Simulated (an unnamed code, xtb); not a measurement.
## Isomers of CH2F2N2 in order of energy

5 gas-phase structures of CH2F2N2, found in a search over its isomers (lower ones may exist). Each was relaxed with GFN2-xTB:

A. `[NH-][NH+]=C(F)F`, a singlet
B. `[H]/N=N\C(F)F`, a singlet
C. `[H]/N=N/C(F)F`, a singlet
D. `FC1(F)NN1`, a singlet
E. `NN=C(F)F`, a singlet

Estimate their order in r2SCAN-D4/def2-SVP energy at these geometries, lowest first.

Calculated order at r2SCAN-D4/def2-SVP: E (0.000), C (0.463), D (0.502), B (0.627), A (1.723) eV. Less than 1 kcal/mol parts C and D, so the order within that pair means little.

Energies above the lowest of each column, in eV; the last columns are at B3LYP-D3(BJ)/def2-SVP geometries and were run for some of them only (a dash: not run or not comparable):

| structure | GFN2-xTB | HF/STO-3G | r2SCAN-D4/def2-SVP | B3LYP-D3(BJ)/def2-SVP | CCSD(T)/def2-SVP + ΔMP2/def2-TZVPP |
| --- | --- | --- | --- | --- | --- |
| E | 0.000 | 0.000 | 0.000 | 0.000 | 0.000 |
| C | 1.263 | 0.187 | 0.463 | 0.402 | 0.142 |
| D | 0.437 | 0.188 | 0.502 | 0.576 | – |
| B | 1.025 | 0.471 | 0.627 | 0.500 | 0.232 |
| A | 1.573 | 3.056 | 1.723 | – | – |

Every level run on E puts it lowest or level with the lowest. Some further structures that were screened fall inside this span and aren't listed. Flexible structures stand in one conformer each, not always the lowest. Frequencies (B3LYP-D3(BJ)/def2-SVP) were run for B, C, E alone. ΔMP2 is the change of the MP2 energy from the smaller to the larger basis.

Over these structures GFN2-xTB departs from r2SCAN-D4/def2-SVP by 0.322 eV on average once a common shift is removed. The r2SCAN-D4/def2-SVP energy: about 4.5 s on a shared host (unnamed code).

Hardware used for the timed runs behind this: one thread of AMD EPYC (Zen 3). The machines were shared with other jobs. The unnamed code was a development build.
